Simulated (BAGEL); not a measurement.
# One shape, several levels: doublet C3H4FS

Aim: a comparison of 3 runs (UHF/3-21G, ROHF/6-31G*, UHF/6-31G*) of doublet C3H4FS. 

The calculation is run with BAGEL 1.2.2.

2 further runs of the same task are left out: 2 set aside as unsound or not needed.

### 1 The structure to begin with

C3H4FS: 9 atoms, total charge 0, spin state doublet. SMILES of the parent species: `C/C=C(/F)[S-]`. The coordinates come from a GFN2-xTB relaxation. That shape belongs to the parent species and isn't relaxed for this state.

Bond lengths: C1–C2 1.498 Å, C2–C3 1.342 Å, C3–F4 1.402 Å, C3–S5 1.684 Å, C1–H6 1.091 Å, C1–H7 1.093 Å, C1–H8 1.093 Å, C2–H9 1.082 Å. Some angles: C1–C2–C3 122.0°, C2–C3–F4 114.6°, C2–C3–S5 128.7°, F4–C3–S5 116.6°, C1–C2–H9 118.5°, C3–C2–H9 119.5°, C2–C1–H6 110.9°, C2–C1–H7 110.8°, C2–C1–H8 110.8°, H6–C1–H7 108.7°.

### 2 The energy at UHF/3-21G (density fitting with qzvpp-jkfit) (run 1)

The input, input.json:

```json
{ "bagel": [

{
  "title": "molecule",
  "basis": "3-21g",
  "df_basis": "qzvpp-jkfit",
  "angstrom": true,
  "geometry": [
    { "atom": "C", "xyz": [   -0.782350,   -0.836070,   -0.254870 ] },
    { "atom": "C", "xyz": [    0.246830,   -0.087470,    0.534620 ] },
    { "atom": "C", "xyz": [    0.823650,    1.032500,    0.070800 ] },
    { "atom": "F", "xyz": [    1.764370,    1.606980,    0.936420 ] },
    { "atom": "S", "xyz": [    0.565170,    1.822560,   -1.394050 ] },
    { "atom": "H", "xyz": [   -1.122580,   -1.718710,    0.287810 ] },
    { "atom": "H", "xyz": [   -0.377620,   -1.151570,   -1.219740 ] },
    { "atom": "H", "xyz": [   -1.645750,   -0.201140,   -0.469180 ] },
    { "atom": "H", "xyz": [    0.528290,   -0.467070,    1.508200 ] }
  ]
},
{
  "title": "uhf",
  "nopen": 1
},
{
  "title": "print",
  "file": "orbitals.molden",
  "orbitals": true
}

]}
```

Started as:

```console
BAGEL_NUM_THREADS=1 BAGEL input.json > input.out
```

The program printed:

```text
* using 1 threads per process

  ===============================================================
  ===============================================================

  *** Geometry ***

  { "atom" : "C", "xyz" : [     -1.478427,     -1.579943,     -0.481634 ] },
  { "atom" : "C", "xyz" : [      0.466441,     -0.165294,      1.010285 ] },
  { "atom" : "C", "xyz" : [      1.556473,      1.951142,      0.133793 ] },
  { "atom" : "F", "xyz" : [      3.334176,      3.036752,      1.769577 ] },
  { "atom" : "S", "xyz" : [      1.068017,      3.444139,     -2.634373 ] },
  { "atom" : "H", "xyz" : [     -2.121369,     -3.247891,      0.543882 ] },
  { "atom" : "H", "xyz" : [     -0.713598,     -2.176152,     -2.304975 ] },
  { "atom" : "H", "xyz" : [     -3.110017,     -0.380100,     -0.886622 ] },
  { "atom" : "H", "xyz" : [      0.998323,     -0.882634,      2.850085 ] },

  Number of auxiliary basis functions:      502

  Since a DF basis is specified, we compute 2- and 3-index integrals:
    o Being stored without compression. Storage requirement is 0.013 GB

  Number of basis functions:       57
  Number of electrons      :       47

    * METHOD: MOLECULE                             0.22

  *** Open-shell HF ***

  === Nuclear Repulsion ===
   207.3591636403

      * DIIS with orbital gradients will be used.

  === UHF iteration (3-21g) ===
      0       -609.57100768          0.04001404           0.11
      1       -609.66855966          0.02398729           0.11
      2       -609.69545770          0.01476710           0.11
      3       -609.71089129          0.00170256           0.11
      4       -609.71480677          0.00107514           0.11
      5       -609.71682444          0.00087226           0.12
[... 18 lines of this table left out ...]
     24       -609.71879777          0.00000001           0.10
     25       -609.71879777          0.00000001           0.10
    * SCF iteration converged.

    * S^2 (UHF) is 0.9460

    * Permanent dipole moment:
           (    0.695894,     0.974561,    -0.072327) a.u.

    * METHOD: UHF                                  2.83

    * METHOD: PRINT                                0.01

  ===============================================================
```

It took 3.3 s on 1 thread of Arm Neoverse V1, shared host; peak memory 0.092 GiB.

### 3 The energy at ROHF/6-31G(d) (density fitting with qzvpp-jkfit, spherical functions) (run 2)

The input, calc.json:

```json
{ "bagel": [

{
  "title": "molecule",
  "basis": "6-31gs.json",
  "df_basis": "qzvpp-jkfit",
  "angstrom": true,
  "geometry": [
    { "atom": "C", "xyz": [      -0.782350,      -0.836070,      -0.254870 ] },
    { "atom": "C", "xyz": [       0.246830,      -0.087470,       0.534620 ] },
    { "atom": "C", "xyz": [       0.823650,       1.032500,       0.070800 ] },
    { "atom": "F", "xyz": [       1.764370,       1.606980,       0.936420 ] },
    { "atom": "S", "xyz": [       0.565170,       1.822560,      -1.394050 ] },
    { "atom": "H", "xyz": [      -1.122580,      -1.718710,       0.287810 ] },
    { "atom": "H", "xyz": [      -0.377620,      -1.151570,      -1.219740 ] },
    { "atom": "H", "xyz": [      -1.645750,      -0.201140,      -0.469180 ] },
    { "atom": "H", "xyz": [       0.528290,      -0.467070,       1.508200 ] }
  ]
},

{
  "title": "rohf",
  "nopen": 1
},

{
  "title": "print",
  "file": "orbitals.molden",
  "orbitals": true
}

]}
```

The basis set 6-31G* is read from a file made from the Basis Set Exchange's data (not shown).

Started as:

```console
BAGEL_NUM_THREADS=1 BAGEL calc.json > calc.out
```

The program printed:

```text
* using 1 threads per process

  ===============================================================
  ===============================================================

  *** Geometry ***

  { "atom" : "C", "xyz" : [     -1.478427,     -1.579943,     -0.481634 ] },
  { "atom" : "C", "xyz" : [      0.466441,     -0.165294,      1.010285 ] },
  { "atom" : "C", "xyz" : [      1.556473,      1.951142,      0.133793 ] },
  { "atom" : "F", "xyz" : [      3.334176,      3.036752,      1.769577 ] },
  { "atom" : "S", "xyz" : [      1.068017,      3.444139,     -2.634373 ] },
  { "atom" : "H", "xyz" : [     -2.121369,     -3.247891,      0.543882 ] },
  { "atom" : "H", "xyz" : [     -0.713598,     -2.176152,     -2.304975 ] },
  { "atom" : "H", "xyz" : [     -3.110017,     -0.380100,     -0.886622 ] },
  { "atom" : "H", "xyz" : [      0.998323,     -0.882634,      2.850085 ] },

  Number of auxiliary basis functions:      502

  Since a DF basis is specified, we compute 2- and 3-index integrals:
    o Being stored without compression. Storage requirement is 0.027 GB

  Number of basis functions:       82
  Number of electrons      :       47

    * METHOD: MOLECULE                             0.29

  *** Open-shell HF ***

  === Nuclear Repulsion ===
   207.3591636403

      * DIIS with orbital gradients will be used.

  === ROHF iteration (6-31gs.json) ===
      0       -612.66853086          0.03158781           0.16
      1       -612.77485725          0.01884056           0.16
      2       -612.80042292          0.01206670           0.15
      3       -612.81717847          0.00124403           0.16
      4       -612.81783712          0.00056987           0.16
      5       -612.81811946          0.00047412           0.16
[... 24 lines of this table left out ...]
     30       -612.82141874          0.00000001           0.18
     31       -612.82141874          0.00000001           0.17
    * SCF iteration converged.

    * S^2 (ROHF) is 0.7500

    * Permanent dipole moment:
           (    0.703176,     0.989482,    -0.079101) a.u.

    * METHOD: ROHF                                 5.32

    * METHOD: PRINT                                0.02

  ===============================================================
```

Wall time 6 s (1 thread of Arm Neoverse V1, shared host); peak memory 0.12 GiB.

### 4 A single-point energy at UHF/6-31G(d) (density fitting with qzvpp-jkfit, spherical functions) (run 3)

The input, input.json:

```json
{ "bagel" : [

{
  "title" : "molecule",
  "basis" : "6-31gs.json",
  "df_basis" : "qzvpp-jkfit",
  "angstrom" : true,
  "geometry" : [
    { "atom" : "C", "xyz" : [   -0.782350,   -0.836070,   -0.254870 ] },
    { "atom" : "C", "xyz" : [    0.246830,   -0.087470,    0.534620 ] },
    { "atom" : "C", "xyz" : [    0.823650,    1.032500,    0.070800 ] },
    { "atom" : "F", "xyz" : [    1.764370,    1.606980,    0.936420 ] },
    { "atom" : "S", "xyz" : [    0.565170,    1.822560,   -1.394050 ] },
    { "atom" : "H", "xyz" : [   -1.122580,   -1.718710,    0.287810 ] },
    { "atom" : "H", "xyz" : [   -0.377620,   -1.151570,   -1.219740 ] },
    { "atom" : "H", "xyz" : [   -1.645750,   -0.201140,   -0.469180 ] },
    { "atom" : "H", "xyz" : [    0.528290,   -0.467070,    1.508200 ] }
  ]
},
{
  "title" : "uhf",
  "nopen" : 1
},
{
  "title" : "print",
  "file" : "orbitals.molden",
  "orbitals" : true
}

]}
```

The basis set 6-31G* is read from a file made from the Basis Set Exchange's data (not shown).

Started as:

```console
BAGEL_NUM_THREADS=1 BAGEL input.json > input.out
```

The program printed:

```text
* using 1 threads per process

  ===============================================================
  ===============================================================

  *** Geometry ***

  { "atom" : "C", "xyz" : [     -1.478427,     -1.579943,     -0.481634 ] },
  { "atom" : "C", "xyz" : [      0.466441,     -0.165294,      1.010285 ] },
  { "atom" : "C", "xyz" : [      1.556473,      1.951142,      0.133793 ] },
  { "atom" : "F", "xyz" : [      3.334176,      3.036752,      1.769577 ] },
  { "atom" : "S", "xyz" : [      1.068017,      3.444139,     -2.634373 ] },
  { "atom" : "H", "xyz" : [     -2.121369,     -3.247891,      0.543882 ] },
  { "atom" : "H", "xyz" : [     -0.713598,     -2.176152,     -2.304975 ] },
  { "atom" : "H", "xyz" : [     -3.110017,     -0.380100,     -0.886622 ] },
  { "atom" : "H", "xyz" : [      0.998323,     -0.882634,      2.850085 ] },

  Number of auxiliary basis functions:      502

  Since a DF basis is specified, we compute 2- and 3-index integrals:
    o Being stored without compression. Storage requirement is 0.027 GB

  Number of basis functions:       82
  Number of electrons      :       47

    * METHOD: MOLECULE                             0.30

  *** Open-shell HF ***

  === Nuclear Repulsion ===
   207.3591636403

      * DIIS with orbital gradients will be used.

  === UHF iteration (6-31gs.json) ===
      0       -612.66853086          0.03158781           0.17
      1       -612.78296240          0.01886560           0.17
      2       -612.81310803          0.01203090           0.17
      3       -612.83144874          0.00137654           0.16
      4       -612.83465427          0.00070325           0.17
      5       -612.83606172          0.00060470           0.17
[... 17 lines of this table left out ...]
     23       -612.83828223          0.00000002           0.16
     24       -612.83828223          0.00000001           0.16
    * SCF iteration converged.

    * S^2 (UHF) is 0.9481

    * Permanent dipole moment:
           (    0.645759,     0.910914,    -0.075426) a.u.

    * METHOD: UHF                                  4.38

    * METHOD: PRINT                                0.02

  ===============================================================
```

Run time: 5.1 s. Hardware: 1 thread of Arm Neoverse V1, shared host; peak memory 0.12 GiB.

### 5 Overview of the runs

```
run                                                                level  energy (Eh)  dipole moment (D)   ⟨S²⟩  wall time
  1                         UHF/3-21G (density fitting with qzvpp-jkfit)  -609.718798               3.05  0.946      3.3 s
  2  ROHF/6-31G* (density fitting with qzvpp-jkfit, spherical functions)  -612.821419               3.09  0.750        6 s
  3   UHF/6-31G* (density fitting with qzvpp-jkfit, spherical functions)  -612.838282               2.84  0.948      5.1 s
```

### 6 Results

| quantity | value |
| --- | --- |
| run 3: total energy | -612.83828 Eh |
| run 3: dipole moment | 2.84 D |
| run 3: ⟨S²⟩ | 0.948 |

**Reading.** The dipole moment (its size) runs from 2.84 D (UHF/6-31G*) to 3.09 D (ROHF/6-31G*). Spin contamination of the reference: run 3 ⟨S²⟩ = 0.95, run 1 ⟨S²⟩ = 0.95. All runs together took 14 s, the longest 6 s.
